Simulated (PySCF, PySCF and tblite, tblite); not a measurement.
# C4H6O: conformers and averaged spectra, part 2 of 3

PySCF and tblite. Atoms count from 0. Earlier steps stand in the parts before.

## Step 8: Shieldings, conformer 2: mPW1PW91/pcSseg-2

The job: settings as JSON, then the geometry in Å.

```
{"job": {"xc": "mPW1PW91", "basis": "pcSseg-2", "kind": "nmr", "pop": false}, "charge": 0, "multiplicity": 1}
C     -2.315786     0.365945    -0.331117
C     -1.187159    -0.319701    -0.163619
O      0.026609     0.277344    -0.159226
C      1.130508    -0.478231     0.037226
C      2.353940     0.045969     0.072104
H     -3.270465    -0.159785    -0.328741
H     -2.303243     1.448538    -0.471149
H     -1.172111    -1.407827    -0.019667
H      0.942964    -1.552010     0.165471
H      3.213894    -0.603721     0.232045
H      2.512743     1.118153    -0.057076
```

What it wrote:

```text
coarse grid: 9152 points
cycle   1  E = -231.1636893596  dE =  6.304e-01  |g| = 5.622e-01  |ddm| = 2.171e+00
cycle   2  E = -231.1214079388  dE =  4.228e-02  |g| = 7.244e-01  |ddm| = 7.280e-01
cycle   3  E = -231.2270818187  dE = -1.057e-01  |g| = 8.306e-02  |ddm| = 4.381e-01
cycle   4  E = -231.2285024151  dE = -1.421e-03  |g| = 2.394e-02  |ddm| = 6.097e-02
cycle   5  E = -231.2286385404  dE = -1.361e-04  |g| = 8.188e-03  |ddm| = 1.970e-02
cycle   6  E = -231.2286494011  dE = -1.086e-05  |g| = 4.372e-03  |ddm| = 6.708e-03
cycle   7  E = -231.2286536764  dE = -4.275e-06  |g| = 2.049e-04  |ddm| = 2.391e-03
final grid: 88272 points
cycle   8  E = -231.2280038404  dE = -7.019e-05  |g| = 5.910e-03  |ddm| = 3.219e-02
cycle   9  E = -231.2279988961  dE =  4.944e-06  |g| = 8.002e-03  |ddm| = 6.758e-03
cycle  10  E = -231.2280107487  dE = -1.185e-05  |g| = 1.439e-03  |ddm| = 3.996e-03
cycle  11  E = -231.2280111959  dE = -4.472e-07  |g| = 2.634e-04  |ddm| = 9.969e-04
cycle  12  E = -231.2280112063  dE = -1.040e-08  |g| = 1.793e-04  |ddm| = 2.603e-04
cycle  13  E = -231.2280112141  dE = -7.793e-09  |g| = 1.207e-05  |ddm| = 1.091e-04
cycle  14  E = -231.2280112142  dE = -2.854e-11  |g| = 1.476e-06  |ddm| = 8.563e-06
converged SCF energy = -231.2280112142

GIAO shielding tensors (ppm)
atom      isotropic    diamagn.    paramagn.     s11        s22        s33       span
  0 C       86.150     255.474    -169.324    -16.341    112.472    162.320    178.661
  1 C       22.217     251.415    -229.198    -82.229     64.564     84.316    166.545
  2 O      130.386     391.174    -260.788     67.293     73.685    250.180    182.887
  3 C       22.238     251.421    -229.182    -82.227     64.484     84.458    166.685
  4 C       86.222     255.461    -169.240    -16.225    112.525    162.364    178.589
  5 H       27.002      29.298      -2.295     25.424     25.907     29.677      4.253
  6 H       26.561      31.889      -5.328     24.256     25.278     30.150      5.894
  7 H       24.774      31.265      -6.492     23.018     23.245     28.058      5.040
  8 H       24.775      31.283      -6.508     23.017     23.245     28.062      5.045
  9 H       27.009      29.326      -2.317     25.430     25.916     29.682      4.252
 10 H       26.567      31.897      -5.329     24.262     25.285     30.156      5.894
```

It took 24 s on 1 thread of Arm Neoverse V2, shared host; peak memory 1 GiB.

Key values: HOMO -6.49 eV, LUMO 0.13 eV; dipole 1.25 D.

## Step 9: Single-point energy, conformer 2: CAM-B3LYP/def2-TZVP

Changed since step 8:

```diff
@@ -1,2 +1,2 @@
-{"job": {"xc": "mPW1PW91", "basis": "pcSseg-2", "kind": "nmr", "pop": false}, "charge": 0, "multiplicity": 1}
+{"job": {"xc": "CAM-B3LYP", "basis": "def2-TZVP", "kind": "sp"}, "charge": 0, "multiplicity": 1}
 C     -2.315786     0.365945    -0.331117
```

What it wrote:

```text
coarse grid: 9152 points
cycle   1  E = -231.1164137484  dE =  7.211e-01  |g| = 5.527e-01  |ddm| = 2.389e+00
cycle   2  E = -231.1081234435  dE =  8.290e-03  |g| = 6.228e-01  |ddm| = 6.590e-01
cycle   3  E = -231.1770207999  dE = -6.890e-02  |g| = 5.866e-02  |ddm| = 3.447e-01
cycle   4  E = -231.1775388995  dE = -5.181e-04  |g| = 2.777e-02  |ddm| = 4.559e-02
cycle   5  E = -231.1776830957  dE = -1.442e-04  |g| = 1.118e-02  |ddm| = 2.103e-02
cycle   6  E = -231.1777099483  dE = -2.685e-05  |g| = 1.966e-03  |ddm| = 7.419e-03
cycle   7  E = -231.1777110830  dE = -1.135e-06  |g| = 4.855e-04  |ddm| = 2.008e-03
final grid: 88272 points
cycle   8  E = -231.1735632993  dE = -3.268e-05  |g| = 3.238e-03  |ddm| = 3.955e-02
cycle   9  E = -231.1735642509  dE = -9.516e-07  |g| = 2.551e-03  |ddm| = 4.333e-03
cycle  10  E = -231.1735656364  dE = -1.385e-06  |g| = 5.268e-04  |ddm| = 1.508e-03
cycle  11  E = -231.1735656739  dE = -3.754e-08  |g| = 2.119e-04  |ddm| = 3.701e-04
cycle  12  E = -231.1735656828  dE = -8.961e-09  |g| = 3.342e-05  |ddm| = 1.799e-04
cycle  13  E = -231.1735656831  dE = -2.426e-10  |g| = 1.436e-05  |ddm| = 2.942e-05
converged SCF energy = -231.1735656831
```

Run time: 7.5 s. Hardware: 1 thread of Arm Neoverse V2, shared host; peak memory 0.81 GiB.

Key values: HOMO -7.72 eV, LUMO 1.35 eV; dipole 1.29 D.

## Step 10: Shieldings, conformer 3: mPW1PW91/pcSseg-2

The job: settings as JSON, then the geometry in Å.

```
{"job": {"xc": "mPW1PW91", "basis": "pcSseg-2", "kind": "nmr", "pop": false}, "charge": 0, "multiplicity": 1}
C     -1.448518     0.760702    -0.306725
C     -1.217269    -0.552648    -0.345503
O     -0.203692    -1.262769     0.207100
C      1.006828    -0.763243     0.556310
C      1.625109     0.336714     0.122970
H     -2.362110     1.133806    -0.771258
H     -0.791364     1.475877     0.187541
H     -1.918648    -1.241275    -0.825941
H      1.490465    -1.450532     1.256830
H      2.633236     0.535006     0.489112
H      1.191385     1.031032    -0.596400
```

What it wrote:

```text
coarse grid: 9152 points
cycle   1  E = -231.1656835744  dE =  6.132e-01  |g| = 5.307e-01  |ddm| = 2.182e+00
cycle   2  E = -231.1459584819  dE =  1.973e-02  |g| = 6.231e-01  |ddm| = 6.998e-01
cycle   3  E = -231.2212238869  dE = -7.527e-02  |g| = 7.600e-02  |ddm| = 4.022e-01
cycle   4  E = -231.2222478776  dE = -1.024e-03  |g| = 2.293e-02  |ddm| = 5.002e-02
cycle   5  E = -231.2223611847  dE = -1.133e-04  |g| = 6.796e-03  |ddm| = 1.756e-02
cycle   6  E = -231.2223671444  dE = -5.960e-06  |g| = 4.021e-03  |ddm| = 6.420e-03
cycle   7  E = -231.2223711754  dE = -4.031e-06  |g| = 5.231e-04  |ddm| = 2.899e-03
final grid: 88272 points
cycle   8  E = -231.2225649402  dE = -7.850e-05  |g| = 6.043e-03  |ddm| = 3.821e-02
cycle   9  E = -231.2225607653  dE =  4.175e-06  |g| = 7.835e-03  |ddm| = 7.681e-03
cycle  10  E = -231.2225724957  dE = -1.173e-05  |g| = 1.342e-03  |ddm| = 4.147e-03
cycle  11  E = -231.2225728458  dE = -3.501e-07  |g| = 3.717e-04  |ddm| = 1.137e-03
cycle  12  E = -231.2225728739  dE = -2.809e-08  |g| = 1.684e-04  |ddm| = 3.256e-04
cycle  13  E = -231.2225728807  dE = -6.891e-09  |g| = 2.601e-05  |ddm| = 1.115e-04
cycle  14  E = -231.2225728809  dE = -1.606e-10  |g| = 2.967e-06  |ddm| = 2.218e-05
converged SCF energy = -231.2225728809

GIAO shielding tensors (ppm)
atom      isotropic    diamagn.    paramagn.     s11        s22        s33       span
  0 C       82.390     256.969    -174.579    -32.256    104.008    175.418    207.674
  1 C       25.768     250.180    -224.412    -89.468     66.614    100.158    189.626
  2 O      143.305     388.646    -245.341     53.242     81.794    294.878    241.636
  3 C       25.773     250.158    -224.385    -89.493     66.636    100.175    189.668
  4 C       82.676     256.978    -174.302    -31.788    104.170    175.647    207.435
  5 H       26.559      29.894      -3.335     24.004     26.427     29.246      5.242
  6 H       26.149      33.464      -7.315     23.112     25.468     29.866      6.754
  7 H       24.717      29.754      -5.037     21.448     24.883     27.818      6.370
  8 H       24.715      29.749      -5.034     21.451     24.874     27.821      6.370
  9 H       26.573      29.894      -3.320     24.022     26.433     29.265      5.242
 10 H       26.148      33.464      -7.316     23.107     25.475     29.861      6.754
```

Run time: 25 s. Hardware: 1 thread of Arm Neoverse V2, shared host; peak memory 0.98 GiB.

In short: HOMO -6.67 eV, LUMO -0.22 eV; dipole 0.34 D.

## Step 11: Single-point energy, conformer 3: CAM-B3LYP/def2-TZVP

Changed since step 10:

```diff
@@ -1,2 +1,2 @@
-{"job": {"xc": "mPW1PW91", "basis": "pcSseg-2", "kind": "nmr", "pop": false}, "charge": 0, "multiplicity": 1}
+{"job": {"xc": "CAM-B3LYP", "basis": "def2-TZVP", "kind": "sp"}, "charge": 0, "multiplicity": 1}
 C     -1.448518     0.760702    -0.306725
```

What it wrote:

```text
coarse grid: 9152 points
cycle   1  E = -231.1183994719  dE =  7.038e-01  |g| = 5.213e-01  |ddm| = 2.404e+00
cycle   2  E = -231.1207410207  dE = -2.342e-03  |g| = 5.471e-01  |ddm| = 6.092e-01
cycle   3  E = -231.1708498933  dE = -5.011e-02  |g| = 6.431e-02  |ddm| = 3.132e-01
cycle   4  E = -231.1713830913  dE = -5.332e-04  |g| = 3.306e-02  |ddm| = 4.911e-02
cycle   5  E = -231.1715994919  dE = -2.164e-04  |g| = 1.133e-02  |ddm| = 2.673e-02
cycle   6  E = -231.1716288069  dE = -2.932e-05  |g| = 2.166e-03  |ddm| = 8.704e-03
cycle   7  E = -231.1716300953  dE = -1.288e-06  |g| = 4.846e-04  |ddm| = 2.223e-03
final grid: 88272 points
cycle   8  E = -231.1680191507  dE = -3.578e-05  |g| = 3.514e-03  |ddm| = 4.146e-02
cycle   9  E = -231.1680200687  dE = -9.180e-07  |g| = 2.971e-03  |ddm| = 5.135e-03
cycle  10  E = -231.1680218998  dE = -1.831e-06  |g| = 6.408e-04  |ddm| = 1.810e-03
cycle  11  E = -231.1680219599  dE = -6.014e-08  |g| = 2.244e-04  |ddm| = 5.075e-04
cycle  12  E = -231.1680219706  dE = -1.065e-08  |g| = 5.040e-05  |ddm| = 2.454e-04
cycle  13  E = -231.1680219712  dE = -5.814e-10  |g| = 1.781e-05  |ddm| = 4.872e-05
converged SCF energy = -231.1680219712
```

It took 7.9 s on 1 thread of Arm Neoverse V2, shared host; peak memory 0.84 GiB.

This run: HOMO -7.93 eV, LUMO 0.97 eV; dipole 0.35 D.

## Step 12: Couplings, conformer 1: B3LYP/pcJ-1

The job: settings as JSON, then the geometry in Å.

```
{"job": {"xc": "B3LYP", "basis": "pcJ-1", "kind": "j"}, "charge": 0, "multiplicity": 1}
C      2.121617    -0.212558     0.532544
C      0.836019    -0.536005     0.417568
O      0.253517    -0.750701    -0.789805
C     -1.064399    -0.488056    -0.944850
C     -1.838096     0.262650    -0.157737
H      2.571059    -0.123130     1.521649
H      2.743182    -0.049516    -0.350267
H      0.178593    -0.700464     1.280467
H     -1.443473    -0.974954    -1.847223
H     -2.893506     0.374363    -0.407202
H     -1.459092     0.791049     0.718892
```

What it wrote:

```text
coarse grid: 9152 points
cycle   1  E = -231.0960601632  dE =  5.775e-01  |g| = 5.738e-01  |ddm| = 2.663e+00
cycle   2  E = -231.0508015573  dE =  4.526e-02  |g| = 7.552e-01  |ddm| = 8.891e-01
cycle   3  E = -231.1600628461  dE = -1.093e-01  |g| = 9.486e-02  |ddm| = 5.264e-01
cycle   4  E = -231.1616441756  dE = -1.581e-03  |g| = 3.446e-02  |ddm| = 7.544e-02
cycle   5  E = -231.1618765402  dE = -2.324e-04  |g| = 1.229e-02  |ddm| = 2.783e-02
cycle   6  E = -231.1619086694  dE = -3.213e-05  |g| = 4.371e-03  |ddm| = 1.180e-02
cycle   7  E = -231.1619130970  dE = -4.428e-06  |g| = 9.824e-04  |ddm| = 3.670e-03
final grid: 88272 points
cycle   8  E = -231.2131303087  dE = -1.153e-04  |g| = 5.500e-03  |ddm| = 1.933e-02
cycle   9  E = -231.2131274326  dE =  2.876e-06  |g| = 6.423e-03  |ddm| = 7.887e-03
cycle  10  E = -231.2131364261  dE = -8.993e-06  |g| = 1.245e-03  |ddm| = 4.512e-03
cycle  11  E = -231.2131366719  dE = -2.458e-07  |g| = 5.726e-04  |ddm| = 1.243e-03
cycle  12  E = -231.2131367410  dE = -6.907e-08  |g| = 1.289e-04  |ddm| = 4.637e-04
cycle  13  E = -231.2131367449  dE = -3.979e-09  |g| = 2.524e-05  |ddm| = 1.014e-04
cycle  14  E = -231.2131367450  dE = -1.150e-10  |g| = 1.458e-05  |ddm| = 2.770e-05
converged SCF energy = -231.2131367450

Indirect spin-spin couplings (Hz)
  i      j    bonds     total        FC       PSO       DSO        SD
  0 C    1 C    1     91.536   100.473    -9.116     0.179         -
  0 C    2 O    2     -9.620   -10.773     1.126     0.027         -
  0 C    3 C    3      4.254     4.119     0.246    -0.111         -
  0 C    5 H    1    173.517   172.232     0.735     0.550         -
  0 C    6 H    1    169.296   168.072     0.636     0.587         -
  0 C    7 H    2     10.292    11.553    -0.723    -0.538         -
  0 C    8 H    4      0.209     0.221     0.412    -0.424         -
  0 C    9 H    5     -0.225    -0.193     0.291    -0.323         -
  0 C   10 H    5     -0.216    -0.255     0.123    -0.084         -
  1 C    2 O    1     24.992    21.386     3.735    -0.129         -
  1 C    3 C    2     -2.636    -2.269    -0.306    -0.061         -
  1 C    4 C    3      5.776     5.801    -0.030     0.005         -
  1 C    5 H    2      8.043     9.711    -1.264    -0.403         -
  1 C    6 H    2     -6.804    -5.081    -1.282    -0.441         -
  1 C    7 H    1    186.501   185.616    -0.133     1.018         -
  1 C    8 H    3      8.104     8.221     0.519    -0.636         -
  1 C    9 H    4      0.316     0.337     0.335    -0.356         -
  1 C   10 H    4      0.177     0.100    -0.241     0.319         -
  2 O    3 C    1     26.683    22.549     4.258    -0.125         -
  2 O    4 C    2      4.586     2.027     2.515     0.043         -
  2 O    5 H    3    -11.393   -11.666    -0.016     0.289         -
  2 O    6 H    3     -3.525    -3.902     0.399    -0.023         -
  2 O    7 H    2     -2.987    -3.090    -0.082     0.185         -
  2 O    8 H    2    -25.462   -25.743     0.166     0.116         -
  2 O    9 H    3     -4.698    -5.322     0.322     0.302         -
  2 O   10 H    3     -3.325    -3.726     0.314     0.088         -
  3 C    4 C    1     85.466    94.167    -8.884     0.183         -
  3 C    5 H    4      0.357     0.400     0.342    -0.385         -
  3 C    6 H    4     -0.649    -0.638     0.316    -0.327         -
  3 C    7 H    3      3.556     3.762    -0.214     0.009         -
  3 C    8 H    1    195.593   194.764    -0.107     0.937         -
  3 C    9 H    2      7.071     8.704    -1.244    -0.389         -
  3 C   10 H    2     -5.104    -3.443    -1.219    -0.441         -
  4 C    5 H    5     -0.290    -0.227     0.145    -0.208         -
  4 C    7 H    4      0.635     0.668    -0.246     0.213         -
  4 C    8 H    2     10.207    11.410    -0.653    -0.551         -
  4 C    9 H    1    174.386   173.021     0.792     0.573         -
  4 C   10 H    1    167.371   165.952     0.782     0.637         -
  5 H    6 H    2     -0.604    -0.880     3.903    -3.626         -
  5 H    7 H    3      7.204     7.558     0.237    -0.592         -
  5 H    8 H    5      0.722     0.830     1.405    -1.513         -
  5 H    9 H    6      0.280     0.377     0.942    -1.040         -
  5 H   10 H    6      0.344     0.405     0.162    -0.223         -
  6 H    7 H    3     14.956    15.413     2.760    -3.217         -
  6 H    8 H    5      0.207     0.305     0.977    -1.075         -
  6 H    9 H    6      0.237     0.349     1.003    -1.115         -
  6 H   10 H    6      0.301     0.403     0.640    -0.742         -
  7 H    8 H    4     -0.679    -0.513     1.720    -1.886         -
  7 H    9 H    5     -0.246    -0.177     0.960    -1.029         -
  8 H    9 H    3      7.819     8.171     0.274    -0.626         -
  8 H   10 H    3     15.553    15.987     2.808    -3.242         -
  9 H   10 H    2     -2.164    -2.469     3.757    -3.453         -
```

Run time: 16 s. Hardware: 1 thread of Arm Neoverse V2, shared host; peak memory 0.83 GiB.

This run: HOMO -6.45 eV, LUMO -0.20 eV; dipole 0.81 D.

[end of part 2 of 3]
